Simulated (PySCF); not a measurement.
Species: tert-pentyl-alcohol, C5H12O.
Atom-mapped SMILES: `[CH3:1][CH2:2][C:3]([CH3:4])([CH3:5])[OH:6]` (hydrogens: H7, H8, H9 on C1; H10, H11 on C2; H12, H13, H14 on C4; H15, H16, H17 on C5; H18 on O6)

Torsions of this conformer, `[CH3:1][CH2:2][C:3]([CH3:4])([CH3:5])[OH:6]`: C1–C2–C3–C4 -177°, H–O6–C3–C2 -63°.

The closed-shell ground state was solved at several levels (PySCF, density fitting, gas phase, non-relativistic). One conformer (not necessarily the lowest) at the PBE0-D3(BJ)/def2-SVP geometry, without solvent, vibrations or thermal averaging.

```json
{"level": "PBE0/aug-cc-pVDZ", "basis functions": "246", "HOMO (eV)": "-7.72", "LUMO (eV)": "-0.19", "gap (eV)": "7.53", "dipole (D)": "1.50"}
{"level": "B3LYP/pcSseg-1", "basis functions": "162", "HOMO (eV)": "-7.43", "LUMO (eV)": "0.76", "gap (eV)": "8.19", "dipole (D)": "1.49"}
{"level": "PBE0/6-31+G*", "basis functions": "132", "HOMO (eV)": "-7.69", "LUMO (eV)": "0.24", "gap (eV)": "7.93", "dipole (D)": "1.64"}
{"level": "PBE0/6-31G*", "basis functions": "108", "HOMO (eV)": "-7.36", "LUMO (eV)": "2.12", "gap (eV)": "9.48", "dipole (D)": "1.45"}
{"level": "PBE0/def2-TZVP", "basis functions": "258", "HOMO (eV)": "-7.71", "LUMO (eV)": "0.80", "gap (eV)": "8.51", "dipole (D)": "1.48"}
{"level": "CAM-B3LYP/def2-SVPD", "basis functions": "219", "HOMO (eV)": "-9.28", "LUMO (eV)": "1.09", "gap (eV)": "10.37", "dipole (D)": "1.62"}
{"level": "PBE0/def2-SVP", "basis functions": "144", "HOMO (eV)": "-7.53", "LUMO (eV)": "1.40", "gap (eV)": "8.93", "dipole (D)": "1.44"}
{"level": "PBE0/pcSseg-1", "basis functions": "162", "HOMO (eV)": "-7.69", "LUMO (eV)": "1.10", "gap (eV)": "8.79", "dipole (D)": "1.51"}
{"level": "LC-wPBE/def2-SVPD", "basis functions": "219", "HOMO (eV)": "-10.58", "LUMO (eV)": "2.21", "gap (eV)": "12.79", "dipole (D)": "1.64"}
{"level": "B3LYP/pcJ-1", "basis functions": "282", "HOMO (eV)": "-7.42", "LUMO (eV)": "0.79", "gap (eV)": "8.21", "dipole (D)": "1.51"}
```

(1) What might wB97X-D/def2-SVPD (219 basis functions) give for the same quantities?

(2) Over all these levels, which gives the widest orbital gap and which the narrowest?

(3) How much does the basis alone move the frontier levels among the 6 PBE0 rows?

(4) How far do the dipole and the HOMO energy spread over the levels?

Results:

(1) HOMO -9.73 eV, LUMO 2.10 eV, gap 11.83 eV, dipole 1.59 D.

(2) LC-wPBE/def2-SVPD (range-separated hybrid) has the widest, 12.79 eV, and PBE0/aug-cc-pVDZ (global hybrid, 25 % exact exchange) the narrowest, 7.53 eV. Functional and basis both differ between the two, so the spread mixes both effects.

(3) The HOMO by 0.36 eV and the LUMO by 2.31 eV. By rising basis size (HOMO, LUMO in eV): 6-31G* -7.36, 2.12; 6-31+G* -7.69, 0.24; def2-SVP -7.53, 1.40; pcSseg-1 -7.69, 1.10; aug-cc-pVDZ -7.72, -0.19; def2-TZVP -7.71, 0.80.

(4) The dipole runs from 1.44 to 1.64 D (mean 1.54 D) and the HOMO from -10.58 to -7.36 eV.

Cost: 11 timed runs behind this (inputs of 18 atoms) needed 24 s to 3.6 min of wall time each (median 57 s), on one thread of Arm Neoverse N1 (where recorded). For example: TDDFT PBE0/6-31+G*, 24 s; B3LYP/pcSseg-1 NMR shielding, 32 s; PBE0/pcSseg-1 NMR shielding, 35 s; TDDFT PBE0/def2-TZVP, 65 s; TDDFT wB97X-D/def2-SVPD, 2.5 min; TDDFT LC-wPBE/def2-SVPD, 3.6 min. The times give a sense of scale, and aren't a controlled comparison. Some hosts were shared with other jobs.
